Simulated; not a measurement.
Computed with an electronic-structure code on PBE0-D4/def2-TZVP structures; ΔE is electronic, products minus reactants. CBS: MP2 limit from def2 TZ/QZ plus the TZ coupled-cluster correction, frozen cores. This one scheme is used for every species. One conformer a species, not always the lowest.

Consider the substitution at a C–N bond: `NC(O)O` + CH₃NH₂ → `CNC(O)O` + NH₃.

```
  species  CCSD(T)/CBS(def2) energy (Eh)
 `NC(O)O`                     -246.11135
   CH₃NH₂                      -95.75281
`CNC(O)O`                     -285.35830
      NH₃                      -56.50880
```

Q: Work out ΔE.

A: ΔE = (-285.35830) + (-56.50880) − (-246.11135) − (-95.75281) = -0.00294 Eh = -0.08 eV.

Largest T1 diagnostic among the species: 0.011.

The D4 term adds −0.05 eV with B3LYP and −0.03 eV with PBE0; it sums over pairs of atoms, weighted by their polarisabilities, and B3LYP, whose exchange is more repulsive, gets the larger term. In def2-TZVPP, CCSD(T) changes the Hartree–Fock value by −0.07 eV (the triples alone add −0.01 eV) and MP2 changes it by −0.09 eV.

B3LYP here is the variant with VWN-RPA as its local correlation; programs differ in this.

Wall-clock times of runs on species here (4 to 12 atoms): PBE0-D4/def2-TZVPP single point (4 runs), 0.46 to 2.6 s each; CCSD(T)/def2-TZVPP single point (4 runs), 1.6 s to 3.2 min each. They ran on 2 to 4 threads of AMD EPYC 7R13 or Arm Neoverse V2 (where recorded). Some hosts were shared with other jobs. The program was a development build.
